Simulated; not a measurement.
System: hcp Lu. Method: PBEsol (PAW).

Numerical settings: plane-wave cutoff 520 eV, 24×24×12 k mesh (along the axes of the cell as run), Fermi–Dirac smearing of 0.03 eV width, scalar-relativistic PAW data made under PBE.

Computed at the level's own relaxed cell.

Hill averages of the elastic tensor: K = 50.4 GPa, G = 35.5 GPa. Volume 27.485 Å³/atom, mean atomic mass 174.967 u.

Work out the density, the sound velocities of a polycrystal and the elastic Debye temperature, and Pugh's ratio at this level.

ρ = 1.66054 × 174.967/27.485 = 10.571 g/cm³. v_l = √[(K + 4G/3)/ρ] = 3.041 km/s and v_t = √(G/ρ) = 1.833 km/s. The mean follows from 3/v_m³ = 1/v_l³ + 2/v_t³: v_m = 2.027 km/s. Θ_D = (ħ/k_B) v_m (6π²/V)^(1/3) = 76.38 K Å s/km × 2.027 × 1.2916 Å⁻¹ = 200 K, counting all atoms of the cell. K/G = 1.42, to be set beside Pugh's rough bound of 1.75 between brittle and ductile metals.
